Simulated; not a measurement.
## A barrier at the coupled-cluster level

Start structure (CH$_{6}$Si, closed shell), relaxed at PBE0-D4/def2-TZVP:

Si1  (-1.106, -0.107, 0.352)
C2  (0.643, 0.668, 0.340)
H3  (-0.629, -1.796, 0.006)
H4  (-0.380, -1.486, -0.699)
H5  (-1.468, 0.094, -1.112)
H6  (1.235, 0.323, 1.191)
H7  (0.478, 1.742, 0.497)
H8  (1.227, 0.563, -0.574)
(Å)

The step: CH₄Si ([CH3][SiH]) + H₂ → CH₆Si ([CH3][SiH3]); bonds formed: Si1–H3, Si1–H4; bonds broken: H3–H4. Basis: def2-TZVPP and def2-QZVPP; cores frozen in the correlated methods. Extrapolation: Hartree–Fock as exp(−7.88 √X), correlation as X^−2.97. Energies below are by CCSD(T) at an estimated basis limit (MP2 extrapolated from triple and quadruple zeta, plus CCSD(T) − MP2 in triple zeta).

**Question.** What are the electronic barrier and the energy of the step, from the start structure to the end structure? (An estimate is asked for; the value comes from the calculation.)

**Answer.** Computed: Barrier 0.260 eV; step energy -2.514 eV (downhill); reverse barrier, their difference, 2.774 eV. Barrier and step energy count from the start structure, the reverse barrier from the end structure.

The saddle point: One imaginary mode of 1045i cm⁻¹.
| pair | start (Å) | saddle (Å) | end (Å) |
| --- | --- | --- | --- |
| Si1–H3 | 1.79 | 1.54 | 1.49 |
| Si1–H4 | 1.88 | 1.66 | 1.49 |
| H3–H4 | 0.81 | 1.09 | 2.41 |

Zero-point energy (harmonic, PBE0-D4): ZPE is 1.593 eV at the start and 1.550 eV at the saddle, so the barrier goes from 0.260 to 0.216 eV.

No T1 diagnostic of these runs exceeds 0.013. The restricted Hartree–Fock reference is unstable towards an unrestricted one at one or more of these structures.

Losses and insertions of silylenes and their heavier kin drive the gas-phase chemistry of silicon and germanium vapour deposition.

Labels in which every atom is bracketed show which atoms are joined, not bond orders.

For scale, one of the runs: CCSD(T)/def2-TZVPP, 157 basis functions, launched by `dft run in.yaml --threads 2 --pin off --events-out ev --progress --plain --max-ram 4352MiB`. Hardware: 2 CPU threads of an Arm Neoverse V1, shared host. Wall time 9.5 s; peak host memory 1 GiB.
